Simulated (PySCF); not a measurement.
# One shape, several levels: C2H7P (dimethylphosphine)

We compute a comparison of 6 runs (HF/3-21G, B3LYP/6-31G*, B2PLYP/6-311+G**, wB97M-V/6-311+G**, wB97X/6-311+G**, SCS-MP2/6-311+G**) of C2H7P (dimethylphosphine). Input form: a Python script.

The calculation is run with PySCF 2.14.0.

1 further run of the same task is left out (set aside as unsound or not needed).

**1. The structure to begin with**

C2H7P: 10 atoms, total charge 0, spin state singlet. As SMILES, `CPC`. The C1–H6 distance was set to 2.396 Å, away from the relaxed value. At this shape a bond of the SMILES string is far longer than usual.

Bond lengths: C1–P2 1.853 Å, P2–C3 1.853 Å, C1–H4 1.089 Å, C1–H5 1.088 Å, P2–H7 1.403 Å, C3–H8 1.089 Å, C3–H9 1.088 Å, C3–H10 1.089 Å. Some angles: C1–P2–C3 98.4°, C1–P2–H7 95.3°, C3–P2–H7 95.3°, P2–C1–H4 111.5°, P2–C1–H5 109.1°, P2–C3–H8 108.8°, P2–C3–H9 109.0°, P2–C3–H10 111.5°, H4–C1–H5 109.6°, H8–C3–H9 108.4°.

**2. A single-point energy at HF/3-21G (run 1)**

File input.py:

```python
from pyscf import gto

system = gto.Mole()
system.atom = '''
C        0.062170       0.305982      -1.709820
P        1.654060       0.623362      -0.816430
C        1.637580      -0.856948       0.297950
H       -0.004470      -0.725438      -2.051930
H       -0.006960       0.978442      -2.562290
H       -1.762610       0.772220      -0.228410
H        2.470370       0.039402      -1.796650
H        0.891960      -0.702418       1.076850
H        2.612550      -0.956448       0.770250
H        1.403230      -1.766928      -0.251800
'''
system.verbose = 3
system.basis = '3-21g'
system.charge = 0
system.max_memory = 1860
system.spin = 0
system.build()

calc0 = system.RHF()
calc0.conv_tol = 1e-10
calc0.kernel()
if not calc0.converged:
    calc0 = calc0.newton().run(calc0.mo_coeff, calc0.mo_occ)

etot = calc0.e_tot
print(f'total energy: {etot:.8f} hartree')
```

Command:

```bash
$ OMP_NUM_THREADS=1 python input.py
```

The program printed:

```text
converged SCF energy = -418.145281529003
total energy: -418.14528153 hartree
```

Wall time 0.98 s (1 thread of Intel Xeon at 2.70GHz, shared host); peak memory 0.12 GiB.

**3. A single-point energy at B3LYP/6-31G(d) (spherical functions) (run 2)**

File geometry.xyz:

```xyz
10
C2H7P
C      0.062170     0.305982    -1.709820
P      1.654060     0.623362    -0.816430
C      1.637580    -0.856948     0.297950
H     -0.004470    -0.725438    -2.051930
H     -0.006960     0.978442    -2.562290
H     -1.762610     0.772220    -0.228410
H      2.470370     0.039402    -1.796650
H      0.891960    -0.702418     1.076850
H      2.612550    -0.956448     0.770250
H      1.403230    -1.766928    -0.251800
```

File job.py:

```python
from pyscf import gto, dft

mol = gto.Mole()
mol.atom = 'geometry.xyz'
mol.max_memory = 1860
mol.basis = '6-31g*'
mol.spin = 0
mol.verbose = 4
mol.build()

mf = dft.RKS(mol, xc='b3lyp')
mf.conv_tol = 1e-10
mf.grids.level = 5
mf.kernel()
if not mf.converged:
    mf = mf.newton().run(mf.mo_coeff, mf.mo_occ)

e_tot = mf.e_tot
print('E(%s) = %.9f' % ('B3LYP', e_tot))
```

Command:

```bash
$ OMP_NUM_THREADS=1 python job.py
```

The program printed:

```text
PySCF version 2.14.0

[... 80 lines left out ...]
converged SCF energy = -421.596700038944
E(B3LYP) = -421.596700039
```

Wall time 13 s (1 thread of Intel Xeon at 2.70GHz, shared host); peak memory 0.32 GiB.

Run 3 isn't shown in full; the table further down has it.

**4. A single-point energy at wB97M-V/6-311+G(d,p) (run 4)**

File start.xyz:

```xyz
10
C2H7P
C      0.062170     0.305982    -1.709820
P      1.654060     0.623362    -0.816430
C      1.637580    -0.856948     0.297950
H     -0.004470    -0.725438    -2.051930
H     -0.006960     0.978442    -2.562290
H     -1.762610     0.772220    -0.228410
H      2.470370     0.039402    -1.796650
H      0.891960    -0.702418     1.076850
H      2.612550    -0.956448     0.770250
H      1.403230    -1.766928    -0.251800
```

File input.py:

```python
from pyscf import gto, dft

mol = gto.Mole()
mol.atom = 'start.xyz'
mol.max_memory = 1860
mol.spin = 0
mol.basis = '6-311+g**'
mol.verbose = 4
mol.build()

mf = dft.RKS(mol, xc='wb97m-v')
mf.nlcgrids.level = 1
mf.grids.level = 5
mf.conv_tol = 1e-10
mf.kernel()
if not mf.converged:
    mf = mf.newton().run(mf.mo_coeff, mf.mo_occ)

etot = mf.e_tot
print('E(%s) = %.9f' % ('WB97M-V', etot))
```

Command:

```bash
$ OMP_NUM_THREADS=1 python input.py
```

The program printed:

```text
PySCF version 2.14.0

[... 92 lines left out ...]
converged SCF energy = -421.535914513863
E(WB97M-V) = -421.535914514
```

It took 2.3 min on 1 thread of Intel Xeon at 2.70GHz, shared host; peak memory 0.69 GiB.

Run 5 isn't shown in full; the table further down has it.

**5. A single-point energy at SCS-MP2/6-311+G(d,p) (run 6)**

File input.py:

```python
from pyscf import gto, scf, mp

system = gto.M(
    atom='''
C      0.117484     0.578222    -3.231092
P      3.125720     1.177983    -1.542829
C      3.094578    -1.619397     0.563044
H     -0.008447    -1.370879    -3.877586
H     -0.013152     1.848987    -4.842026
H     -3.330850     1.459284    -0.431632
H      4.668323     0.074459    -3.395176
H      1.685560    -1.327378     2.034952
H      4.937004    -1.807425     1.455562
H      2.651720    -3.339010    -0.475833
''',
    basis='6-311+g**',
    unit='bohr',
    verbose=3,
    max_memory=1860,
)

mf = scf.RHF(system)
mf.conv_tol = 1e-10
mf.kernel()
if not mf.converged:
    mf = mf.newton().run(mf.mo_coeff, mf.mo_occ)

pt = mp.MP2(mf, frozen=7).run()
e_tot = mf.e_tot + 1.2 * pt.e_corr_os + pt.e_corr_ss / 3
print('Final energy', e_tot)
```

Command:

```bash
$ OMP_NUM_THREADS=1 python input.py
```

The program printed:

```text
converged SCF energy = -420.370149949767
E(RMP2) = -420.827752430646  E_corr = -0.457602480878304
E(SCS-RMP2) = -420.838787814997  E_corr = -0.46863786522966
Final energy -420.838787814997
```

Wall time 4.8 s (1 thread of Intel Xeon at 2.70GHz, shared host); peak memory 0.35 GiB.

**6. All runs side by side**

| run | level | integration grid | frozen core orbitals | energy (Eh) | dipole moment (D) of the reference | HOMO energy (eV) | LUMO energy (eV) | wall time |
| --- | --- | --- | --- | --- | --- | --- | --- | --- |
| 1 | HF/3-21G | – | – | -418.145282 | 2.22 | -8.82 | 0.70 | 0.98 s |
| 2 | B3LYP/6-31G* (spherical functions) | 5 | – | -421.596700 | 2.01 | -6.61 | -3.16 | 13 s |
| 3 | B2PLYP/6-311+G** | 5 | 7 | -421.394030 | 2.20 | -7.89 | -2.12 | 29 s |
| 4 | wB97M-V/6-311+G** | 5 | – | -421.535915 | 1.95 | -9.08 | -1.47 | 2.3 min |
| 5 | wB97X/6-311+G** | 5 | – | -421.588607 | 2.09 | -9.26 | -1.37 | 49 s |
| 6 | SCS-MP2/6-311+G** | – | 7 | -420.838788 | 2.73 | -9.10 | 0.02 | 4.8 s |

**7. Results**

| quantity | value |
| --- | --- |
| run 6: total energy | -420.83879 Eh |
| run 6: dipole moment (Hartree–Fock density) | 2.73 D |
| run 6: HOMO energy (Hartree–Fock orbitals) | -9.10 eV |
| run 6: LUMO energy (Hartree–Fock orbitals) | 0.02 eV |
| run 6: HOMO–LUMO gap (Hartree–Fock orbitals) | 9.12 eV |
| run 6: correlation energy (7 core orbitals frozen) | -468.6 mEh |

What this shows: Over runs 1, 2, 3, 4, 5 the dipole moment (its size) runs from 1.95 D (wB97M-V/6-311+G**) to 2.22 D (HF/3-21G). The two ends differ in method and basis. Over runs 1, 2, 3, 4, 5 the HOMO–LUMO gap runs from 3.45 eV (B3LYP/6-31G*) to 9.51 eV (HF/3-21G). Totals of different functionals can't be ranked against each other. In runs 1, 2, 3, 4, 5, 6 a closed-shell determinant meets a far-stretched bond, which it describes badly. All runs together took 4 min, the longest 2.3 min.
